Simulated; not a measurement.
Rock-salt TiC was calculated with HSE06 (plane waves, PAW).

Run with plane-wave cutoff 520 eV, 14×14×14 k mesh, Fermi–Dirac smearing of the program's default width, no spin polarisation, scalar-relativistic PAW data made under PBE.

Computed at the level's own relaxed cell.

Hill averages of the elastic tensor: K = 275.9 GPa, G = 205.3 GPa. Volume 9.971 Å³/atom, mean atomic mass 29.939 u.

Problem. Work out the density, the sound velocities of a polycrystal and the elastic Debye temperature, and Pugh's ratio at this level.

Solution. ρ = 1.66054 × 29.939/9.971 = 4.986 g/cm³. v_l = √[(K + 4G/3)/ρ] = 10.499 km/s and v_t = √(G/ρ) = 6.417 km/s. The mean follows from 3/v_m³ = 1/v_l³ + 2/v_t³: v_m = 7.086 km/s. Θ_D = (ħ/k_B) v_m (6π²/V)^(1/3) = 76.38 K Å s/km × 7.086 × 1.8109 Å⁻¹ = 980 K, counting all atoms of the cell. K/G = 1.34, to be set beside Pugh's rough bound of 1.75 between brittle and ductile metals.

Note: hybrids on metals are sensitive to the k mesh.

The program is a quantum-chemistry and plane-wave code.
